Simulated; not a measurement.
Reactions of C3H8N2, SMILES `CN=CCN`.

Calculated with an electronic-structure code (gas phase, PBE0-D4/def2-TZVP geometries, no zero-point term in ΔE). CBS: MP2 limit from def2 TZ/QZ plus the TZ coupled-cluster correction, frozen cores. This one scheme is used for every species, atoms too. Double bonds are as drawn, so ΔE can hold a change between cis and trans. Open shells (•) are unrestricted, without spin–orbit coupling. Spin–orbit coupling would lower the free atoms: a little for C. Each species was taken in one conformer, which may not be the lowest.

**Question.** Order these by ΔE at CCSD(T)/CBS, lowest first. (An estimate is asked.)
A. `C/N=C\CN` + H₂ → `C/C=N/C` + NH₃
B. `C/N=C\CN` + H₂ → `C=NC` + CH₃NH₂
C. `C/N=C\CN` + HCl → `C/N=C\CCl` + NH₃
D. `C/N=C\CN` → 3 C• + 8 H• + 2 N•
E. `C/N=C\CN` → `C/N=C\N` + `[CH2]` (triplet)

**Answer.** A (-1.20 eV), B (-0.50 eV), C (-0.12 eV), E (+3.94 eV), D (+51.61 eV).

Largest T1 diagnostic: 0.013, for `C/N=C\N`.

Wall-clock times of runs on species here: PBE0-D4/def2-TZVP vibrational analysis (8 runs), 0.15 s to 2.5 min each. They ran on 2 threads of various AMD EPYC, Arm Neoverse and Intel Xeon processors (where recorded). Some shared hosts; development build.
